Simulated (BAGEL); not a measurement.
**doublet [C4H4O2]+ at 5 levels**

Aim: a comparison of 5 runs (UHF/3-21G, ROHF/6-31G*, UHF/6-31G*, ROHF/cc-pVDZ, UHF/cc-pVDZ) of doublet [C4H4O2]+. 

The calculation is run with BAGEL 1.2.2.

2 further runs of the same task are left out: 1 that didn't finish, 1 set aside as unsound or not needed.

### 1 The molecule

The species is [C4H4O2]+ (10 atoms), meant as a doublet with charge +1. SMILES of the parent species: `O=C1C=CCO1`. Geometry: relaxed at PBE0-D4/def2-TZVP. That shape belongs to the parent species and isn't relaxed for this state.

Bond lengths: O1–C2 1.193 Å, C2–C3 1.476 Å, C3–C4 1.327 Å, C4–C5 1.488 Å, C2–O6 1.366 Å, C5–O6 1.414 Å, C3–H7 1.079 Å, C4–H8 1.082 Å, C5–H9 1.096 Å, C5–H10 1.096 Å. Some angles: O1–C2–C3 130.0°, O1–C2–O6 122.6°, C3–C2–O6 107.4°, C2–C3–C4 108.5°, C3–C4–C5 108.9°, C4–C5–O6 105.3°, C2–O6–C5 109.9°, C2–C3–H7 122.4°, C4–C3–H7 129.1°, C3–C4–H8 127.9°.

### 2 A single-point energy at UHF/3-21G (density fitting with cc-pvqz-jkfit) (run 1)

Contents of job.json:

```json
{ "bagel": [

{
  "title": "molecule",
  "basis": "3-21g",
  "df_basis": "cc-pvqz-jkfit",
  "angstrom": true,
  "geometry": [
    { "atom": "O", "xyz": [      -2.240770,      -1.168810,       0.430560 ] },
    { "atom": "C", "xyz": [      -1.209930,      -0.601370,       0.231550 ] },
    { "atom": "C", "xyz": [       0.145040,      -1.143920,       0.010190 ] },
    { "atom": "C", "xyz": [       0.981050,      -0.129340,      -0.168510 ] },
    { "atom": "C", "xyz": [       0.218100,       1.145230,      -0.074140 ] },
    { "atom": "O", "xyz": [      -1.119570,       0.760790,       0.173100 ] },
    { "atom": "H", "xyz": [       0.350090,      -2.203360,       0.007250 ] },
    { "atom": "H", "xyz": [       2.045960,      -0.171120,      -0.354380 ] },
    { "atom": "H", "xyz": [       0.568510,       1.783140,       0.744840 ] },
    { "atom": "H", "xyz": [       0.261530,       1.728760,      -1.000460 ] }
  ]
},

{ "title": "uhf", "charge": 1, "nopen": 1 },

{ "title": "print", "file": "orbitals.molden", "orbitals": true }

]}
```

Run with:

```console
BAGEL_NUM_THREADS=1 BAGEL job.json > job.out
```

Log:

```text
* using 1 threads per process

  ===============================================================
  ===============================================================

  *** Geometry ***

  { "atom" : "O", "xyz" : [     -4.234442,     -2.208731,      0.813640 ] },
  { "atom" : "C", "xyz" : [     -2.286436,     -1.136425,      0.437566 ] },
  { "atom" : "C", "xyz" : [      0.274086,     -2.161696,      0.019256 ] },
[... 6 lines of this table left out ...]
  { "atom" : "H", "xyz" : [      0.494220,      3.266883,     -1.890595 ] },

  Number of auxiliary basis functions:      840

  Since a DF basis is specified, we compute 2- and 3-index integrals:
    o Being stored without compression. Storage requirement is 0.026 GB

  Number of basis functions:       62
  Number of electrons      :       44

    * METHOD: MOLECULE                             1.04

  *** Open-shell HF ***

  === Nuclear Repulsion ===
   224.2054381081

      * DIIS with orbital gradients will be used.

  === UHF iteration (3-21g) ===
      0       -301.19793889          0.05096870           0.25
      1       -301.31405047          0.04410524           0.25
      2       -301.36327881          0.03604749           0.30
[... 31 lines of this table left out ...]
     34       -301.46352611          0.00000001           0.17
    * SCF iteration converged.

    * S^2 (UHF) is 0.9410

    * Permanent dipole moment:
           (   -2.707701,     0.065822,     0.474070) a.u.

    * METHOD: UHF                                  6.72

    * METHOD: PRINT                                0.01

  ===============================================================
```

It took 8.4 s on 1 thread of Intel Xeon 6975P-C (Granite Rapids), shared host; peak memory 0.14 GiB.

### 3 A single-point energy at ROHF/6-31G(d) (density fitting with cc-pvqz-jkfit, spherical functions) (run 2)

Contents of hf.json:

```json
{ "bagel" : [

{
  "title" : "molecule",
  "basis" : "6-31gs.json",
  "df_basis" : "cc-pvqz-jkfit",
  "angstrom" : true,
  "geometry" : [
    { "atom" : "O", "xyz" : [      -2.240770,      -1.168810,       0.430560 ] },
    { "atom" : "C", "xyz" : [      -1.209930,      -0.601370,       0.231550 ] },
    { "atom" : "C", "xyz" : [       0.145040,      -1.143920,       0.010190 ] },
    { "atom" : "C", "xyz" : [       0.981050,      -0.129340,      -0.168510 ] },
    { "atom" : "C", "xyz" : [       0.218100,       1.145230,      -0.074140 ] },
    { "atom" : "O", "xyz" : [      -1.119570,       0.760790,       0.173100 ] },
    { "atom" : "H", "xyz" : [       0.350090,      -2.203360,       0.007250 ] },
    { "atom" : "H", "xyz" : [       2.045960,      -0.171120,      -0.354380 ] },
    { "atom" : "H", "xyz" : [       0.568510,       1.783140,       0.744840 ] },
    { "atom" : "H", "xyz" : [       0.261530,       1.728760,      -1.000460 ] }
  ]
},

{ "title" : "rohf", "charge" : 1, "nopen" : 1 },

{ "title" : "print", "file" : "orbitals.molden", "orbitals" : true }

]}
```

The basis set 6-31G* is read from a file made from the Basis Set Exchange's data (not shown).

Run with:

```console
BAGEL_NUM_THREADS=1 BAGEL hf.json > hf.out
```

Log:

```text
* using 1 threads per process

  ===============================================================
  ===============================================================

  *** Geometry ***

  { "atom" : "O", "xyz" : [     -4.234442,     -2.208731,      0.813640 ] },
  { "atom" : "C", "xyz" : [     -2.286436,     -1.136425,      0.437566 ] },
  { "atom" : "C", "xyz" : [      0.274086,     -2.161696,      0.019256 ] },
[... 6 lines of this table left out ...]
  { "atom" : "H", "xyz" : [      0.494220,      3.266883,     -1.890595 ] },

  Number of auxiliary basis functions:      840

  Since a DF basis is specified, we compute 2- and 3-index integrals:
    o Being stored without compression. Storage requirement is 0.057 GB

  Number of basis functions:       92
  Number of electrons      :       44

    * METHOD: MOLECULE                             0.98

  *** Open-shell HF ***

  === Nuclear Repulsion ===
   224.2054381081

      * DIIS with orbital gradients will be used.

  === ROHF iteration (6-31gs.json) ===
      0       -302.84562108          0.04304445           0.29
      1       -302.98075702          0.03591738           0.29
      2       -303.04095842          0.02900785           0.33
[... 18 lines of this table left out ...]
     21       -303.15777357          0.00000000           0.39
    * SCF iteration converged.

    * S^2 (ROHF) is 0.7500

    * Permanent dipole moment:
           (   -3.324464,     0.068872,     0.582461) a.u.

    * METHOD: ROHF                                 8.28

    * METHOD: PRINT                                0.02

  ===============================================================
```

It took 9.9 s on 1 thread of Intel Xeon 6975P-C (Granite Rapids), shared host; peak memory 0.2 GiB.

Runs 3 to 4 aren't shown in full; the table further down has their settings and results.

### 4 A single-point energy at UHF/cc-pVDZ (density fitting with cc-pvqz-jkfit) (run 5)

Contents of input.json:

```json
{ "bagel" : [

{
  "title" : "molecule",
  "basis" : "cc-pvdz.json",
  "df_basis" : "cc-pvqz-jkfit",
  "angstrom" : true,
  "geometry" : [
    { "atom" : "O", "xyz" : [      -2.240770,      -1.168810,       0.430560 ] },
    { "atom" : "C", "xyz" : [      -1.209930,      -0.601370,       0.231550 ] },
    { "atom" : "C", "xyz" : [       0.145040,      -1.143920,       0.010190 ] },
    { "atom" : "C", "xyz" : [       0.981050,      -0.129340,      -0.168510 ] },
    { "atom" : "C", "xyz" : [       0.218100,       1.145230,      -0.074140 ] },
    { "atom" : "O", "xyz" : [      -1.119570,       0.760790,       0.173100 ] },
    { "atom" : "H", "xyz" : [       0.350090,      -2.203360,       0.007250 ] },
    { "atom" : "H", "xyz" : [       2.045960,      -0.171120,      -0.354380 ] },
    { "atom" : "H", "xyz" : [       0.568510,       1.783140,       0.744840 ] },
    { "atom" : "H", "xyz" : [       0.261530,       1.728760,      -1.000460 ] }
  ]
},

{
  "title" : "uhf",
  "charge" : 1,
  "nopen" : 1
},

{
  "title" : "print",
  "file" : "orbitals.molden",
  "orbitals" : true
}

]}
```

The basis set cc-pVDZ is read from a file made from the Basis Set Exchange's data (not shown).

Run with:

```console
BAGEL_NUM_THREADS=1 BAGEL input.json > input.out
```

Log:

```text
* using 1 threads per process

  ===============================================================
  ===============================================================

  *** Geometry ***

  { "atom" : "O", "xyz" : [     -4.234442,     -2.208731,      0.813640 ] },
  { "atom" : "C", "xyz" : [     -2.286436,     -1.136425,      0.437566 ] },
  { "atom" : "C", "xyz" : [      0.274086,     -2.161696,      0.019256 ] },
[... 6 lines of this table left out ...]
  { "atom" : "H", "xyz" : [      0.494220,      3.266883,     -1.890595 ] },

  Number of auxiliary basis functions:      840

  Since a DF basis is specified, we compute 2- and 3-index integrals:
    o Being stored without compression. Storage requirement is 0.073 GB

  Number of basis functions:      104
  Number of electrons      :       44

    * METHOD: MOLECULE                             0.80

  *** Open-shell HF ***

  === Nuclear Repulsion ===
   224.2054381081

      * DIIS with orbital gradients will be used.

  === UHF iteration (cc-pvdz.json) ===
      0       -302.88668046          0.03011944           0.32
      1       -303.03198044          0.02540871           0.32
      2       -303.08909603          0.01980521           0.33
[... 29 lines of this table left out ...]
     32       -303.19422349          0.00000001           0.30
    * SCF iteration converged.

    * S^2 (UHF) is 0.9484

    * Permanent dipole moment:
           (   -2.757199,     0.098363,     0.481774) a.u.

    * METHOD: UHF                                 11.92

    * METHOD: PRINT                                0.01

  ===============================================================
```

Run time: 13 s. Hardware: 1 thread of Intel Xeon 6975P-C (Granite Rapids), shared host; peak memory 0.23 GiB.

### 5 Overview of the runs

```
run                                                                  level  energy (Eh)   ⟨S²⟩  wall time
  1                         UHF/3-21G (density fitting with cc-pvqz-jkfit)  -301.463526  0.941      8.4 s
  2  ROHF/6-31G* (density fitting with cc-pvqz-jkfit, spherical functions)  -303.157774  0.750      9.9 s
  3   UHF/6-31G* (density fitting with cc-pvqz-jkfit, spherical functions)  -303.169236  0.948       14 s
  4                      ROHF/cc-pVDZ (density fitting with cc-pvqz-jkfit)  -303.182639  0.750       11 s
  5                       UHF/cc-pVDZ (density fitting with cc-pvqz-jkfit)  -303.194223  0.948       13 s
```

### 6 Results

| quantity | value |
| --- | --- |
| run 5: total energy | -303.19422 Eh |
| run 5: ⟨S²⟩ | 0.948 |

**Reading.** Spin contamination of the reference: run 5 ⟨S²⟩ = 0.95, run 3 ⟨S²⟩ = 0.95, run 1 ⟨S²⟩ = 0.94. All runs together took 56 s, the longest 14 s.
